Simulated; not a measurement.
C$_{3}$H$_{7}$FS, SMILES `CSC(C)F` at its PBE0-D4/def2-TZVP geometry, where that method's forces vanish. Charge 0, multiplicity 1.

```csv
atom,x (Å),y (Å),z (Å)
C1,1.7501,0.1632,-0.4636
S2,1.0032,0.3859,1.1577
C3,-0.6231,-0.3320,0.9080
C4,-1.4112,0.2194,-0.2514
F5,-0.5363,-1.7099,0.7557
H6,1.6649,-0.8747,-0.7854
H7,1.3221,0.8310,-1.2112
H8,2.8067,0.4041,-0.3448
H9,-1.1364,-0.1455,1.8567
H10,-0.9058,0.0176,-1.1966
H11,-1.5404,1.2965,-0.1416
H12,-2.3939,-0.2556,-0.2835
```

(1) For each bond, give half the difference of the two atoms' forces along it (eV/Å; positive pushes the atoms apart) under PBE-D4, r2SCAN-D4, B3LYP-D4, ωB97M-V in def2-TZVPP. (Estimate.)

## Answers

(1) The program gave:
| bond | length (Å) | PBE-D4 | r2SCAN-D4 | B3LYP-D4 | ωB97M-V |
| --- | --- | --- | --- | --- | --- |
| C1–S2 | 1.799 | 0.16 | 0.15 | 0.28 | 0.13 |
| C1–H6 | 1.090 | 0.10 | -0.03 | -0.08 | -0.08 |
| C1–H7 | 1.090 | 0.10 | -0.04 | -0.08 | -0.08 |
| C1–H8 | 1.090 | 0.10 | -0.04 | -0.10 | -0.06 |
| S2–C3 | 1.795 | 0.11 | 0.07 | 0.13 | -0.02 |
| C3–C4 | 1.506 | -0.06 | 0.03 | 0.10 | 0.13 |
| C3–F5 | 1.389 | 0.58 | 0.37 | 0.39 | 0.23 |
| C3–H9 | 1.095 | 0.08 | -0.10 | -0.21 | -0.17 |
| C4–H10 | 1.091 | 0.11 | -0.04 | -0.07 | -0.07 |
| C4–H11 | 1.090 | 0.09 | -0.03 | -0.06 | -0.06 |
| C4–H12 | 1.092 | 0.10 | -0.03 | -0.08 | -0.09 |

B3LYP here is the variant with VWN-RPA as its local correlation; programs differ in this.

Wall times of runs on this molecule (12 atoms): PBE-D4/def2-TZVPP single point, 2.2 s; PBE0-D4/def2-TZVPP single point, 2.6 s; B3LYP-D4/def2-TZVPP single point, 4.1 s; r2SCAN-D4/def2-TZVPP single point, 4.2 s; wB97M-V/def2-TZVPP single point, 10 s; PBE0-D4/def2-TZVP relaxation, 23 s. They ran on 4 threads of Arm Neoverse V2. The hosts were shared, so the times are rough. The program was a development build.
